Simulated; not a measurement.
Pulling on the N1–H2 bond and 2 like it together in NH3 (SMILES N) (multiplicity 1 held, fragments rigid). Energies count from the point at 1.014 Å.
Geometry at that point (charge 0, multiplicity 1):
```xyz
4

N      0.000    -0.001     0.112
H     -0.586    -0.737    -0.265
H     -0.349     0.878    -0.252
H      0.932    -0.134    -0.265
```

Signs of static correlation in 6-31G, with CASSCF(6,6), from runs.

```csv
R (Å),T1 of restricted CCSD,⟨S²⟩ of UHF,largest double amplitude of restricted CCSD,weight of the CASSCF reference in MRCISD,CASSCF natural occupations
0.811,0.005,0.000,0.056,0.983,1.99 1.99 1.98 0.02 0.01 0.01
0.912,0.005,0.000,0.056,0.979,1.99 1.98 1.98 0.02 0.02 0.02
1.014,0.006,0.000,0.056,0.978,1.98 1.98 1.98 0.02 0.02 0.02
1.115,0.008,0.000,0.056,0.978,1.97 1.97 1.97 0.03 0.03 0.03
1.216,0.012,0.000,0.071,0.977,1.96 1.96 1.96 0.04 0.04 0.04
1.368,0.021,0.000,0.097,0.976,1.93 1.93 1.93 0.08 0.07 0.07
1.520,0.034,1.353,0.128,0.977,1.88 1.88 1.87 0.15 0.11 0.11
1.774,…,2.279,…,0.979,1.75 1.75 1.69 0.32 0.24 0.24
2.027,0.093,2.669,0.438,0.981,1.57 1.57 1.45 0.55 0.43 0.43
2.331,0.099,2.870,0.793,0.983,1.36 1.36 1.23 0.77 0.64 0.64
2.737,0.075,2.966,0.976,0.984,1.18 1.18 1.11 0.89 0.82 0.82
3.243,0.077,2.997,1.059,0.984,1.08 1.08 1.04 0.96 0.92 0.92
```

Q: Fill in the missing entries.

A: 
- 1.774, T1 of restricted CCSD: 0.057
- 1.774, largest double amplitude of restricted CCSD: 0.226

Doubts at one or more of the structures used: a restricted determinant that unrestricted orbitals would lower (R-CCSD(T)/6-31G); T1 above 0.05 (R-CCSD(T)/6-31G, U-CCSD(T)/6-31G); other coupled-cluster roots lie near (R-CCSD(T)/6-31G); a spin-contaminated determinant (U-CCSD(T)/6-31G); the program's own flag: large difference (U-CCSD(T)/6-31G).
